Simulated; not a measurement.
Geometry optimisation, RKS B3LYP/6-31G.

input.yaml

```yaml
crystal:
  periodic: [false, false, false]
  atoms:
    - { symbol: C, position_ang: [-1.5215, 1.9131, 1.2967] }
    - { symbol: C, position_ang: [-0.7404, 1.1334, 1.0147] }
    - { symbol: C, position_ang: [0.255, 0.1316, 0.6774] }
    - { symbol: C, position_ang: [0.0617, -0.5431, -0.65] }
    - { symbol: "N", position_ang: [1.017, -1.5439, -1.0111] }
    - { symbol: H, position_ang: [-2.3094, 2.7024, 1.526] }
    - { symbol: H, position_ang: [0.3586, -0.6166, 1.495] }
    - { symbol: H, position_ang: [1.3093, 0.6319, 0.6436] }
    - { symbol: H, position_ang: [-0.0748, 0.2087, -1.4056] }
    - { symbol: H, position_ang: [0.59817, -2.1238, -0.25618] }
    - { symbol: H, position_ang: [0.7738, -1.9564, -1.8724] }
    - { symbol: H, position_ang: [1.9285, -1.0567, -1.107] }
basis:
  gaussian: { orbitals: "6-31G" }
hamiltonian:
  xc: b3lyp
relax:
  f_tol: 0.02
  max_steps: 50
```

Command:

```bash
$ dft run input.yaml --threads 1 --pin off --max-ram 2048MiB --backend cpu --events-out ev --progress --plain --runs-dir out
```

Where does it end, and by what steps?

The run converged. Limits of this set-up: no polarisation functions. After 12 steps the energy has fallen by 1.688 eV; H10 moved furthest, 0.49 Å. The start is strongly strained (largest force component 9 eV/Å).

```json
{"step": "0", "energy less start (eV)": "0.0000", "largest force component (eV/Å)": "8.538", "accepted": "yes"}
{"step": "1", "energy less start (eV)": "-1.3124", "largest force component (eV/Å)": "1.644", "accepted": "yes"}
{"step": "2", "energy less start (eV)": "-1.6072", "largest force component (eV/Å)": "1.186", "accepted": "yes"}
{"step": "3", "energy less start (eV)": "-1.6058", "largest force component (eV/Å)": "0.956", "accepted": "no"}
{"step": "4", "energy less start (eV)": "-1.6694", "largest force component (eV/Å)": "0.233", "accepted": "yes"}
{"step": "5", "energy less start (eV)": "-1.6658", "largest force component (eV/Å)": "0.463", "accepted": "no"}
{"step": "6", "energy less start (eV)": "-1.6809", "largest force component (eV/Å)": "0.136", "accepted": "yes"}
{"step": "7", "energy less start (eV)": "-1.6850", "largest force component (eV/Å)": "0.079", "accepted": "yes"}
{"step": "8", "energy less start (eV)": "-1.6876", "largest force component (eV/Å)": "0.069", "accepted": "yes"}
{"step": "9", "energy less start (eV)": "-1.5629", "largest force component (eV/Å)": "1.908", "accepted": "no"}
{"step": "10", "energy less start (eV)": "-1.6883", "largest force component (eV/Å)": "0.024", "accepted": "yes"}
{"step": "11", "energy less start (eV)": "-1.6884", "largest force component (eV/Å)": "0.021", "accepted": "yes"}
{"step": "12", "energy less start (eV)": "-1.6884", "largest force component (eV/Å)": "0.012", "accepted": "yes"}
```

```xyz
12
Properties=species:S:1:pos:R:3
C -1.499 2.063 1.301
C -0.739 1.158 1.027
C 0.191 0.080 0.678
C -0.212 -0.610 -0.629
N 1.021 -1.485 -1.008
H -2.176 2.848 1.538
H 0.211 -0.646 1.511
H 1.231 0.513 0.660
H -0.259 0.139 -1.436
H 1.051 -2.271 -0.356
H 0.848 -1.862 -1.941
H 1.988 -1.046 -0.994
```

The run took 42 s on 1 thread of Arm Neoverse V1, with other jobs on the host, peak memory 0.13 GiB.
